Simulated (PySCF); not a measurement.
# One shape, several levels: triplet N2

Aim: a comparison of 6 runs (U-r2SCAN/STO-3G, U-wB97X-V/STO-3G, UPBE0/STO-3G, UMP2/STO-3G, UCCSDT/STO-3G, UCCSD(T)/STO-3G) of triplet N2. The job is set up through a Python script.

The results are computed with PySCF 2.14.0.

15 further runs of the same task are left out: 6 that didn't finish, 9 set aside as unsound or not needed.

## (1) The system as given

The species is N2 (2 atoms), meant as a triplet with charge 0. SMILES of the parent species: `N#N`. The coordinates come from a PBE0-D4/def2-TZVP relaxation. That shape belongs to the parent species and isn't relaxed for this state.

Bond lengths: N1–N2 1.090 Å.

## (2) A single-point energy at U-r2SCAN/STO-3G (run 1)

input.py reads:

```python
from pyscf import gto, dft

mol = gto.Mole()
mol.atom = '''
N        0.465500      -0.150300       0.239800
N       -0.465500       0.150300      -0.239800
'''
mol.verbose = 4
mol.charge = 0
mol.spin = 2
mol.basis = 'sto-3g'
mol.max_memory = 1860
mol.build()

mf = dft.UKS(mol, xc='r2scan')
mf.conv_tol = 1e-10
mf.grids.level = 5
mf.kernel()
if not mf.converged:
    mf = mf.newton().run(mf.mo_coeff, mf.mo_occ)

energy = mf.e_tot
print(f'total energy: {energy:.8f} hartree')
```

On the command line:

```sh
OMP_NUM_THREADS=1 python input.py
```

Standard output:

```text
PySCF version 2.14.0

[INPUT] num. atoms = 2
[INPUT] num. electrons = 14
[INPUT] charge = 0
[INPUT] spin (= nelec alpha-beta = 2S) = 2
[INPUT] symmetry False subgroup None
[INPUT] Mole.unit = angstrom
[INPUT] Symbol           X                Y                Z      unit          X                Y                Z       unit  Magmom
[INPUT]  1 N      0.465500000000  -0.150300000000   0.239800000000 AA    0.879667510985  -0.284025836522   0.453156324671 Bohr   0.0
[INPUT]  2 N     -0.465500000000   0.150300000000  -0.239800000000 AA   -0.879667510985   0.284025836522  -0.453156324671 Bohr   0.0

nuclear repulsion = 23.7983417806894
number of shells = 6
number of NR pGTOs = 30
number of NR cGTOs = 10
basis = sto-3g
ecp = {}

[... 35 lines left out ...]
[... the frontier-level lines of each cycle are left out ...]
[... 3 lines left out ...]
[... 5 lines left out ...]
[... 5 lines left out ...]
[... 1 line left out ...]
cycle= 3 E= -107.722987620544  delta_E= -1.99e-05  |g|= 0.000444  |ddm|= 0.015


cycle= 4 E= -107.722987777248  delta_E= -1.57e-07  |g|= 6.64e-06  |ddm|= 0.00143


cycle= 5 E= -107.722987777305  delta_E= -5.7e-11  |g|= 5.97e-07  |ddm|= 4.78e-05


Extra cycle  E= -107.722987777329  delta_E= -2.46e-11  |g|= 5.91e-07  |ddm|= 4.12e-05
converged SCF energy = -107.722987777329  <S^2> = 2.0009366  2S+1 = 3.0006244
total energy: -107.72298778 hartree
```

It took 1.7 s on 1 thread of Arm Neoverse V1, shared host; peak memory 0.16 GiB.

## (3) A single-point energy at U-wB97X-V/STO-3G (run 2)

start.xyz reads:

```xyz
2
N2
N      0.465500    -0.150300     0.239800
N     -0.465500     0.150300    -0.239800
```

job.py reads:

```python
from pyscf import gto, dft

mol = gto.Mole()
mol.atom = 'start.xyz'
mol.max_memory = 1860
mol.basis = 'sto-3g'
mol.spin = 2
mol.charge = 0
mol.verbose = 3
mol.build()

mf = dft.UKS(mol)
mf.xc = 'wb97x-v'
mf.nlcgrids.level = 1
mf.grids.level = 5
mf.conv_tol = 1e-10
mf.kernel()
if not mf.converged:
    mf = mf.newton().run(mf.mo_coeff, mf.mo_occ)

e_tot = mf.e_tot
print('Final energy', e_tot)
```

On the command line:

```sh
OMP_NUM_THREADS=1 python job.py
```

Standard output:

```text
WARN: HOMO 0.0888677959398502 >= LUMO -0.332597493469599

converged SCF energy = -107.736342409648  <S^2> = 2.0011618  2S+1 = 3.0007744
Final energy -107.73634240964758
```

It took 4.5 s on 1 thread of Arm Neoverse V1, shared host; peak memory 0.15 GiB.

Runs 3 to 5 aren't shown in full; the table further down has their settings and results.

## (4) The energy at UCCSD(T)/STO-3G (run 6)

calc.py reads:

```python
from pyscf import gto, cc

mol = gto.Mole()
mol.atom = [
    ('N', (0.465500, -0.150300, 0.239800)),
    ('N', (-0.465500, 0.150300, -0.239800)),
]
mol.spin = 2
mol.basis = 'sto-3g'
mol.verbose = 4
mol.max_memory = 1860
mol.build()

mf = mol.UHF()
mf.conv_tol = 1e-10
mf.kernel()
if not mf.converged:
    mf = mf.newton().run(mf.mo_coeff, mf.mo_occ)

mycc = cc.CCSD(mf, frozen=2)
mycc.kernel()
e_t = mycc.ccsd_t()
etot = mycc.e_tot + e_t
print('Final energy', etot)
```

On the command line:

```sh
OMP_NUM_THREADS=1 python calc.py
```

Standard output:

```text
PySCF version 2.14.0

[INPUT] num. atoms = 2
[INPUT] num. electrons = 14
[INPUT] charge = 0
[INPUT] spin (= nelec alpha-beta = 2S) = 2
[INPUT] symmetry False subgroup None
[INPUT] Mole.unit = angstrom
[INPUT] Symbol           X                Y                Z      unit          X                Y                Z       unit  Magmom
[INPUT]  1 N      0.465500000000  -0.150300000000   0.239800000000 AA    0.879667510985  -0.284025836522   0.453156324671 Bohr   0.0
[INPUT]  2 N     -0.465500000000   0.150300000000  -0.239800000000 AA   -0.879667510985   0.284025836522  -0.453156324671 Bohr   0.0

nuclear repulsion = 23.7983417806894
number of shells = 6
number of NR pGTOs = 30
number of NR cGTOs = 10
basis = sto-3g
ecp = {}

[... 18 lines left out ...]
[... the frontier-level lines of each cycle are left out ...]
[... 3 lines left out ...]
[... 30 lines left out ...]
converged SCF energy = -107.21385047418  <S^2> = 2.0052067  2S+1 = 3.0034691
[... 12 lines left out ...]
Init t2, MP2 energy = -0.119268153736582
[... 12 lines left out ...]
UCCSD converged
[... 2 lines left out ...]
Final energy -107.34320447233159
```

Wall time 0.8 s (1 thread of Arm Neoverse V1, shared host); peak memory 0.12 GiB.

## (5) The series

```
run             level  nlc grid  integration grid  energy (Eh)  dipole moment (D) of the reference  HOMO energy (eV)   ⟨S²⟩  wall time
  1   U-r2SCAN/STO-3G         –                 5  -107.722988                                0.00             -0.31  2.001      1.7 s
  2  U-wB97X-V/STO-3G         1                 5  -107.736342                                0.00             -4.31  2.001      4.5 s
  3      UPBE0/STO-3G         –                 5  -107.652696                                0.00             -1.84  2.001      1.3 s
  4       UMP2/STO-3G         –                 –  -107.333119                                0.00             -6.95  2.005     0.74 s
  5     UCCSDT/STO-3G         –                 –  -107.343605                                0.00             -6.95  2.005      0.8 s
  6   UCCSD(T)/STO-3G         –                 –  -107.343204                                0.00             -6.95  2.005      0.8 s
```

## (6) Results

| quantity | value |
| --- | --- |
| run 6: total energy | -107.34320 Eh |
| run 6: dipole moment (Hartree–Fock density) | 0.00 D |
| run 6: HOMO energy (Hartree–Fock orbitals) (highest over α and β) | -6.95 eV |
| run 6: LUMO energy (Hartree–Fock orbitals) (lowest over α and β) | 0.37 eV |
| run 6: correlation energy (2 core orbitals frozen) | -129.4 mEh |
| run 6: (T) correction | -1.51 mEh |
| run 6: ⟨S²⟩ of the reference determinant | 2.005 |
| run 6: T1 diagnostic | 0.011 |

Totals of different functionals can't be ranked against each other. In runs 1, 2, 3, 4, 5, 6 the basis is minimal, so the values are rough. All runs together took 9.8 s, the longest 4.5 s.
